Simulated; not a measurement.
`C=CC(C)C` + `O=CO` → `C=CC(=O)O` + propane  (formal exchange of groups at a C–C bond)

Program: an electronic-structure code. Geometries: PBE0-D4/def2-TZVP. ΔE: electronic, gas phase. CBS: MP2 limit from def2 TZ/QZ plus the TZ coupled-cluster correction, frozen cores. This one scheme is used for every species. DFT in def2-TZVPP. HSE06 is defined as in plane-wave codes. Each species was taken in one conformer, which may not be the lowest.

| level | ΔE (eV) |
| --- | --- |
| CAM-B3LYP-D4 | -0.27 |
| r2SCANh | -0.30 |
| HSE06 | -0.29 |
| MP2/def2-SVP | -0.19 |

(1) What does CCSD(T)/CBS give? (Best estimate.)

Largest T1 diagnostic among the species: 0.016.

Results:

(1) The calculation gave: -0.22 eV. The listed levels differ from it by -0.05, -0.08, -0.07, 0.03 eV.

The D4 term adds +0.05 eV with B3LYP and +0.03 eV with PBE0; it sums over pairs of atoms, weighted by their polarisabilities, and B3LYP, whose exchange is more repulsive, gets the larger term. Leaving LDA and LC-ωPBE aside and taking each functional with its dispersion term where it has one, the values, not all of them listed here, spread over 0.07 eV, from B97M-V to revPBE-D4.

B3LYP here is the variant with VWN-RPA as its local correlation; programs differ in this.

CCSD(T)/CBS has its own doubt, a few kJ/mol and more with outer-core shells, so smaller differences from it don't rank the levels.

Wall-clock times of runs on species here (5 to 15 atoms): revPBE-D4/def2-TZVPP single point (4 runs), 0.5 to 2.7 s each; PBE0-D4/def2-TZVP vibrational analysis (4 runs), 27 s to 3.7 min each. They ran on 2 to 4 threads of various AMD EPYC and Arm Neoverse processors (where recorded). Some hosts were shared, so the times are rough. The program was a development build.
